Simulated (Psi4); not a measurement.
# C4H6 (Bicyclo[1.1.0]butane): r2SCAN/6-311+G(d,p) (density fitting, sweep point 5)

Wanted: a single-point energy of C4H6 (Bicyclo[1.1.0]butane). The job is set up through a Python script.

The results are computed with Psi4 1.11.

6 further runs of the same task are left out: 6 set aside as unsound or not needed.

### 1 Starting point

The species is C4H6 (10 atoms), meant as a singlet with charge 0. SMILES: `C1C2CC12`. Geometry: relaxed at GFN2-xTB.

Bond lengths: C1–C2 1.495 Å, C2–C3 1.495 Å, C1–C4 1.496 Å, C2–C4 1.481 Å, C3–C4 1.495 Å, C1–H5 1.083 Å, C1–H6 1.085 Å, C2–H7 1.068 Å, C3–H8 1.085 Å, C3–H9 1.083 Å, C4–H10 1.068 Å. Some angles: C1–C2–C3 96.1°, C1–C2–C4 60.3°, C3–C2–C4 60.3°, C2–C1–C4 59.4°, C2–C3–C4 59.4°, C1–C4–C2 60.3°, C1–C4–C3 96.1°, C2–C4–C3 60.3°, C1–C2–H7 131.9°, C3–C2–H7 131.9°.

### 2 The energy at r2SCAN/6-311+G(d,p) (density fitting, sweep point 5)

File c4h6.py:

```python
import psi4

psi4.set_memory('1600 MB')
psi4.set_num_threads(1)
psi4.core.set_output_file('run.log', False)

mol = psi4.geometry("""
0 1
C     -0.491850     0.911690    -0.503630
C     -0.461320    -0.577550    -0.373820
C      0.233560    -0.608190     0.949440
C      0.783910     0.200730    -0.181520
H     -0.600770     1.332410    -1.495810
H     -0.976860     1.495450     0.271200
H     -0.769860    -1.357490    -1.035680
H     -0.217910    -0.095530     1.791930
H      0.756220    -1.516240     1.224690
H      1.744870     0.214720    -0.646800
units angstrom
symmetry c1
""")

psi4.set_options({
    'basis': '6-311+G**',
    'reference': 'rks',
    'scf_type': 'df',
    'guess': 'modhuckel',
})

result, w = psi4.energy('R2SCAN', molecule=mol, return_wfn=True)
print(f'R2SCAN energy: {result:.10f} Eh')
for k, v in sorted(psi4.core.scalar_variables().items()):
    print(f'{k:45s} {v:18.10f}')
```

On the command line:

```sh
$ python c4h6.py
```

run.log:

```text
[...]
  Running in c1 symmetry.
[...]
  Nuclear repulsion =  116.905789845538038
[...]
  Multiplicity = 1
[...]
  Nalpha       = 15
  Nbeta        = 15
[...]
    Number of basis functions: 124
[...]
   @DF-RKS iter   1:  -154.53412985392370   -1.54534e+02   1.53282e-02 DIIS/ADIIS
[...]
   @DF-RKS iter   9:  -155.88988048920186   -9.91190e-09   7.17892e-07 DIIS
[...]
    Orbital Energies [Eh]
    ---------------------
    Doubly Occupied:
       1A    -10.049913     2A    -10.049694     3A    -10.042071
       4A    -10.042063     5A     -0.894928     6A     -0.651985
       7A     -0.548934     8A     -0.546318     9A     -0.488767
      10A     -0.402243    11A     -0.399540    12A     -0.330614
      13A     -0.296522    14A     -0.282782    15A     -0.225118
[...]
  @DF-RKS Final Energy:  -155.88988048920186
   => Energetics <=
    Nuclear Repulsion Energy =            116.9057898455380382
    One-Electron Energy =                -439.4643372060774027
    Two-Electron Energy =                 190.5598220329728747
    DFT Exchange-Correlation Energy =     -23.8911551616353677
    Empirical Dispersion Energy =           0.0000000000000000
    VV10 Nonlocal Energy =                  0.0000000000000000
    Total Energy =                       -155.8898804892018575
[...]
 Multipole Moments:
 ------------------------------------------------------------------------------------
     Multipole            Electronic (a.u.)      Nuclear  (a.u.)        Total (a.u.)
 ------------------------------------------------------------------------------------
 L = 1.  Multiply by 2.5417464519 to convert [e a0] to [Debye]
 Dipole X            :          0.2431839           -0.1338459            0.1093379
 Dipole Y            :         -0.2818962            0.1526123           -0.1292838
 Dipole Z            :         -0.4179171            0.2279819           -0.1899352
 Magnitude           :                                                    0.2544494
[...]
```

On the terminal:

```text
R2SCAN energy: -155.8898804892 Eh
CURRENT ENERGY                                   -155.8898804892
CURRENT REFERENCE ENERGY                         -155.8898804892
DD SOLVATION ENERGY                                 0.0000000000
DFT FUNCTIONAL TOTAL ENERGY                      -155.8898804892
DFT TOTAL ENERGY                                 -155.8898804892
DFT VV10 ENERGY                                     0.0000000000
DFT XC ENERGY                                     -23.8911551616
GRID ELECTRONS ALPHA                               15.0000004618
GRID ELECTRONS BETA                                15.0000004618
GRID ELECTRONS TOTAL                               30.0000009236
NUCLEAR REPULSION ENERGY                          116.9057898455
ONE-ELECTRON ENERGY                              -439.4643372061
PCM POLARIZATION ENERGY                             0.0000000000
PE ENERGY                                           0.0000000000
SCF ITERATION ENERGY                             -155.8898804892
SCF ITERATIONS                                      9.0000000000
SCF TOTAL ENERGY                                 -155.8898804892
TWO-ELECTRON ENERGY                               190.5598220330
XC GRID RADIAL POINTS                              75.0000000000
XC GRID SPHERICAL POINTS                          302.0000000000
XC GRID TOTAL POINTS                           215670.0000000000
```

Wall time 34 s (1 thread of Intel Xeon Platinum 8259CL at 2.50GHz (Skylake/Cascade Lake), shared host); peak memory 1.2 GiB.

### 3 Results

At r2SCAN/6-311+G** (density fitting, sweep point 5):

| quantity | value |
| --- | --- |
| total energy | -155.88988 Eh |
| dipole moment | 0.65 D |
| HOMO energy | -6.13 eV |
| LUMO energy | 0.81 eV |
| HOMO–LUMO gap | 6.94 eV |
